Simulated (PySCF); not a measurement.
Gas-phase reaction: 4 CH₃OCH₃ → 2 CH₃OH + CH₃COOH + 4 CH₃

Method: PySCF energies plus ideal-gas RRHO corrections (1 bar). Table values come from the NASA 1993 polynomials. † marks an energy on the PBE0/def2-TZVP geometry and frequencies. Open shells (unrestricted): CH₃ (multiplicity 2); the rest are closed-shell singlets.

LDA/def2-TZVP† gives ΔH°(298 K) = 691.2 kJ.

**Question.** What does ωB97X-V/def2-TZVP† give, and where does the table lie?

**Answer.** ωB97X-V/def2-TZVP†: 528.5 kJ. Table: 489.9 kJ.
